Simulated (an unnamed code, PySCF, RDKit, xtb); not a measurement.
# Solving C2PS−, step by step, part 2 of 2

Task: start from the formula C2PS− (charge -1), draw up candidate structures, narrow them down in stages, and characterise the one that lies lowest at 600 K.

xtb, the unnamed code and PySCF; isolated molecules. The steps go on from the part before.

## 13. Density, orbitals and dipole (PBE0/def2-TZVPD)

input.yaml reads:

```yaml
basis:
  gaussian: {orbitals: def2-TZVPD}
crystal:
  periodic: [false, false, false]
  atoms:
    - {symbol: C, position_ang: [0.000000, 0.000000, -0.644558]}
    - {symbol: C, position_ang: [0.000000, 0.000000, 0.629450]}
    - {symbol: P, position_ang: [0.000000, 0.000000, 2.293925]}
    - {symbol: S, position_ang: [0.000000, 0.000000, -2.278817]}
total_charge: -1
magnetization: {spin_polarized: true, initial_magnetization: 2}
hamiltonian: {xc: pbe0}
output: {forces: true, orbitals: {seedname: orbitals}}
```

Run with:

```sh
dft run input.yaml --threads 1 --pin off --max-ram 2610MiB --events-out events.jsonl --progress --plain --runs-dir runs
```

What it wrote, shortened:

```text
Warning: RAYON_NUM_THREADS=1 ignored (pool sized by the plan → 1); use --threads N
Functional definition: PBE0
  name "PBE0"
[...]
955 factors; their error is unknown
[...]
mean field -22189.13530236 eV, -815.4356820255 hartree, gradient 5.4e-5 eV, S^2 2.039110; 0 other end points of the search recorded, 0 dependent functions left out
[...]
reference -22189.13533948 eV, -815.4356833897 hartree; 23, 21 occupied and 140, 142 virtual orbitals, 955 factors
Total energy: -22189.13533948 eV, -815.4356833897 hartree
Atom 0 at     0.000000     0.000000    -0.644558 Å, force    -0.000000     0.000000    -0.029223 eV/Å
Atom 1 at     0.000000     0.000000     0.629450 Å, force    -0.000000    -0.000000    -0.275082 eV/Å
Atom 2 at     0.000000     0.000000     2.293925 Å, force     0.000000    -0.000000    -0.487463 eV/Å
Atom 3 at     0.000000     0.000000    -2.278817 Å, force     0.000000    -0.000000     0.791768 eV/Å
Dipole moment:     0.000000     0.000000    -0.000834 e Å
```

It took 16 s on 1 thread of AMD EPYC (Zen 3), shared host.

## 14. Frequencies after a tight-binding relaxation (GFN2-xTB)

start.xyz reads:

```xyz
4
c064t
C      0.000000     0.000000    -0.644558
C      0.000000     0.000000     0.629450
P      0.000000     0.000000     2.293925
S      0.000000     0.000000    -2.278817
```

Run with:

```sh
xtb start.xyz --gfn 2 --ohess tight --chrg -1 --uhf 2
```

What it wrote, shortened:

```text
* xtb version 6.7.1
[...]
          :  # basis functions                  28          :
[...]
          :  # electrons                        20          :
[...]
          :  Hamiltonian                  GFN2-xTB          :
[...]
          :  net charge                         -1          :
          :  unpaired electrons                  2          :
[...]
   *** convergence criteria satisfied after 13 iterations ***
[...]
   *** GEOMETRY OPTIMIZATION CONVERGED AFTER 5 ITERATIONS ***
[...]
   *** convergence criteria satisfied after 3 iterations ***
[...]
         ::                     SUMMARY                     ::
         :::::::::::::::::::::::::::::::::::::::::::::::::::::
         :: total energy             -10.171766753372 Eh    ::
         :: gradient norm              0.000051817885 Eh/a0 ::
         :: HOMO-LUMO gap              3.703993965229 eV    ::
         ::.................................................::
         :: SCC energy               -10.319984775548 Eh    ::
         :: -> isotropic ES            0.097987217099 Eh    ::
         :: -> anisotropic ES          0.009414680612 Eh    ::
         :: -> anisotropic XC          0.004018818638 Eh    ::
         :: -> dispersion             -0.003355197714 Eh    ::
         :: repulsion energy           0.148218022176 Eh    ::
         :: add. restraining           0.000000000000 Eh    ::
         :: total charge              -1.000000000000 e     ::
         :::::::::::::::::::::::::::::::::::::::::::::::::::::
[...]
        11        1.0000           -0.1418436              -3.8598 (HOMO)
        12                         -0.0057243              -0.1558 (LUMO)
[...]
     #   Z          covCN         q      C6AA      α(0)
     1   6 C        1.985     0.020    30.532     8.923
     2   6 C        1.921    -0.030    31.910     9.123
     3  15 P        0.957    -0.498   215.467    27.281
     4  16 S        0.988    -0.491   161.025    21.463
[...]
molecular dipole:
                 x           y           z       tot (Debye)
 q only:       -0.000      -0.000      -0.108
   full:       -0.000      -0.000      -0.125       0.317
molecular quadrupole (traceless):
[...]
          | TOTAL ENERGY              -10.171766753379 Eh   |
          | TOTAL ENTHALPY            -10.155918256156 Eh   |
          | TOTAL FREE ENERGY         -10.187978708763 Eh   |
          | GRADIENT NORM               0.000051207479 Eh/α |
[...]
```

## 15. Electronic excitations (TD-B3LYP/def2-SVPD)

input.py reads:

```python
# [P-]=C=C=S
from pyscf import gto, dft, tdscf

mol = gto.Mole()
mol.atom = [
    ('C', (0.000000, 0.000000, -0.644558)),
    ('C', (0.000000, 0.000000, 0.629450)),
    ('P', (0.000000, 0.000000, 2.293925)),
    ('S', (0.000000, 0.000000, -2.278817)),
]
mol.max_memory = 1860
mol.verbose = 3
mol.charge = -1
mol.spin = 2
mol.basis = 'def2-svpd'
mol.build()

calc0 = dft.UKS(mol)
calc0.xc = 'b3lyp'
calc0 = calc0.density_fit(auxbasis='def2-universal-jkfit')
calc0.grids.level = 2
calc0.max_cycle = 100
calc0.kernel()
if not calc0.converged:
    calc0 = calc0.newton().run(calc0.mo_coeff, calc0.mo_occ)

energy = calc0.e_tot
print(f'total energy: {energy:.8f} hartree')

td = calc0.TDA()
td.nstates = 5
td.kernel()
td.analyze()
roots = td.e * 27.211386
osc = td.oscillator_strength()
print('state   eV      nm      f')
for i, (w, f) in enumerate(zip(roots, osc), 1):
    print('%3d %9.4f %8.1f %9.5f' % (i, w, 1239.842 / w, f))
```

Run with:

```sh
OMP_NUM_THREADS=1 python input.py
```

What it wrote:

```text
WARN: HOMO -0.182099904511315 >= LUMO -0.182099904511318

converged SCF energy = -815.500856479379  <S^2> = 2.0272966  2S+1 = 3.0181429
total energy: -815.50085648 hartree
Excitation energies (eV)
[2.53444967 2.53445302 2.60310563 3.38728178 3.74896254]

** Excitation energies and oscillator strengths **
state   eV      nm      f
  1    2.5344    489.2   0.00000
  2    2.5345    489.2   0.00000
  3    2.6031    476.3   0.00000
  4    3.3873    366.0   0.11589
  5    3.7490    330.7   0.01973
```

The roots found:

| excited state | energy (eV) | strength |
| --- | --- | --- |
| 1 | 2.534 | 0.0000 |
| 2 | 2.534 | 0.0000 |
| 3 | 2.603 | 0.0000 |
| 4 | 3.387 | 0.1159 |
| 5 | 3.749 | 0.0197 |

## 16. One electron fewer at the same geometry (PBE0/def2-TZVPD)

input.yaml reads:

```yaml
crystal:
  periodic: [false, false, false]
  atoms:
    - {symbol: C, position_ang: [0.000000, 0.000000, -0.644558]}
    - {symbol: C, position_ang: [0.000000, 0.000000, 0.629450]}
    - {symbol: P, position_ang: [0.000000, 0.000000, 2.293925]}
    - {symbol: S, position_ang: [0.000000, 0.000000, -2.278817]}
basis:
  gaussian: {orbitals: def2-TZVPD}
magnetization: {spin_polarized: true, initial_magnetization: 1}
hamiltonian: {xc: {name: PBE0}}
```

Run with:

```sh
dft run input.yaml --threads 1 --pin off --max-ram 2610MiB --events-out events.jsonl --progress --plain --runs-dir runs
```

What it wrote:

```text
Warning: RAYON_NUM_THREADS=1 ignored (pool sized by the plan → 1); use --threads N
[... 2 set-up lines as earlier in the session ...]
  parameter a = 0.25
  parameter kappa = 0.804
  parameter beta = 0.06672455060314922
  exchange = (1 - a)*pbe_x(kappa = kappa, mu = beta*pi^2/3) + a*exact_x
  correlation = pbe_c(beta = beta)
955 factors; their error is unknown
mean field evaluation 1: about -22176.7187 eV, gradient 4.4e1 eV
mean field evaluation 2: about -22122.3146 eV, gradient 9.5e1 eV
mean field evaluation 4: about -22184.2370 eV, gradient 1.7e1 eV
mean field evaluation 8: about -22186.5803 eV, gradient 1.6e-1 eV
mean field evaluation 16: about -22186.6549 eV, gradient 3.5e-2 eV
mean field evaluation 32: about -22186.6550 eV, gradient 1.8e-5 eV
mean field -22186.65497364 eV, -815.3445316263 hartree, gradient 1.8e-5 eV, S^2 0.824402; 3 other end points of the search recorded, 0 dependent functions left out
reference -22186.65501182 eV, -815.3445330296 hartree; 22, 21 occupied and 141, 142 virtual orbitals, 955 factors
Total energy: -22186.65501182 eV, -815.3445330296 hartree
```

It took 41 s on 1 thread of AMD EPYC (Zen 3), shared host; peak memory 0.55 GiB.

Difference from the parent: 2.48 eV. Only this spin of the product was run; a higher spin can lie lower.

## 17. The singlet at the same geometry (PBE0/def2-TZVPD)

Changes to input.yaml since step 16:

```diff
@@ -9,3 +9,3 @@
   gaussian: {orbitals: def2-TZVPD}
-magnetization: {spin_polarized: true, initial_magnetization: 1}
-hamiltonian: {xc: {name: PBE0}}
+hamiltonian: {xc: pbe0}
+total_charge: -1
```

Run with:

```sh
dft run input.yaml --threads 1 --pin off --max-ram 2610MiB --events-out events.jsonl --progress --plain --runs-dir runs
```

What it wrote, shortened:

```text
Warning: RAYON_NUM_THREADS=1 ignored (pool sized by the plan → 1); use --threads N
[... 7 set-up lines as earlier in the session ...]
955 factors; their error is unknown
mean field evaluation 1: about -22186.2947 eV, gradient 2.9e1 eV
mean field evaluation 2: about -22180.7649 eV, gradient 5.1e1 eV
mean field evaluation 4: about -22188.2056 eV, gradient 4.4e0 eV
mean field evaluation 8: about -22188.2744 eV, gradient 2.0e-2 eV
mean field evaluation 16: about -22188.3405 eV, gradient 5.0e-5 eV
mean field evaluation 32: about -22188.3405 eV, gradient 1.7e-5 eV
mean field -22188.34051261 eV, -815.4064740410 hartree, gradient 5.0e-5 eV, S^2 0.000000; 2 other end points of the search recorded, 0 dependent functions left out
reference -22188.34054579 eV, -815.4064752605 hartree; 22, 22 occupied and 141, 141 virtual orbitals, 955 factors
Total energy: -22188.34054579 eV, -815.4064752605 hartree
```

Run time: 12 s. Hardware: 1 thread of AMD EPYC (Zen 3), shared host.

It lies 0.79 eV above the triplet.

## 18. Stability of the SCF solution (PBE0/def2-SVP)

geometry.xyz reads:

```xyz
4
C2PS
C      0.000000     0.000000    -0.644558
C      0.000000     0.000000     0.629450
P      0.000000     0.000000     2.293925
S      0.000000     0.000000    -2.278817
```

calc.py reads:

```python
from pyscf import gto, dft

mol = gto.M(
    atom='geometry.xyz',
    verbose=3,
    charge=-1,
    spin=2,
    max_memory=1860,
    basis='def2-svp',
)

mf = dft.UKS(mol, xc='pbe0')
mf = mf.density_fit(auxbasis='def2-universal-jkfit')
mf.grids.level = 3
mf.max_cycle = 100
mf.kernel()
if not mf.converged:
    mf = mf.newton().run(mf.mo_coeff, mf.mo_occ)

e_tot = mf.e_tot
print('E = %.10f Eh' % e_tot)
mo_i, mo_e, stable_i, stable_e = mf.stability(internal=True, external=True, return_status=True)
print('stable: internal', stable_i, 'external', stable_e)
```

Run with:

```sh
OMP_NUM_THREADS=1 python calc.py
```

What it wrote:

```text
WARN: HOMO -0.181350496123584 >= LUMO -0.181350496123585

converged SCF energy = -815.087950993304  <S^2> = 2.0356406  2S+1 = 3.023667
E = -815.0879509933 Eh
<class 'pyscf.df.df_jk.DFUKS'> wavefunction is stable in the internal stability analysis
<class 'pyscf.df.df_jk.DFUKS'> wavefunction is stable in the real -> complex stability analysis
<class 'pyscf.df.df_jk.DFUKS'> wavefunction has an UHF/UKS -> GHF/GKS instability
stable: internal True external False
```

The stability test raises a flag; for an open shell a flag towards a general spinor solution can be the free rotation of the spin.

## 19. What came out

The summary covers parts 1 to 2.

| quantity | value |
| --- | --- |
| lowest structure found | [P-]=C=C=S, triplet, C∞v |
| next finalist | [C-]#CP=S, singlet, 6.0 kcal/mol higher in G |
| share at equilibrium, among the finalists | 99.4 % |
| funnel | 25 starts, 12 minima at GFN2-xTB, 6 screening runs, 3 relaxed, 3 ranked |
| harmonic wavenumbers, lowest and highest (B3LYP-D3(BJ)/def2-SVPD) | 158 and 1883 cm⁻¹ |
| rotational constants, same geometry | 0.0497 cm⁻¹ |
| HOMO energy (highest over α and β) (PBE0/def2-TZVPD) | -0.64 eV |
| LUMO energy (lowest over α and β) (PBE0/def2-TZVPD) | 2.09 eV |
| lowest excitation (TD-B3LYP/def2-SVPD) | 2.53 eV (f = 0.000) |
| vertical detachment energy | 2.48 eV |
| vertical singlet less triplet | +0.79 eV |

**Reading.** The lowest structure found is `[P-]=C=C=S`. The margin of 6.0 kcal/mol over the next finalist is beyond the usual error of the last level; it says nothing of structures that weren't ranked. r2SCAN-D4/def2-SVPD, B3LYP-D3(BJ)/def2-SVPD, HF/def2-SVPD and MP2/def2-SVPD already put its bonding pattern lowest among the structures in one piece. A large T1 diagnostic among the finalists warns that one reference determinant may not suffice. It concerns: the finalist [C-]#CP=S (singlet); the finalist [P-]=C=C=S (singlet). The closed-shell singlet of the same pattern is poorly described by one determinant, so the gap to it is too large. In an anion, excitations above the detachment energy lie in the continuum and hang on the basis, so they needn't be bound states. The stability test raises a flag; for an open shell a flag towards a general spinor solution can be the free rotation of the spin. Lowest found is not proven lowest: the search is finite, and each finalist counts with one conformer.
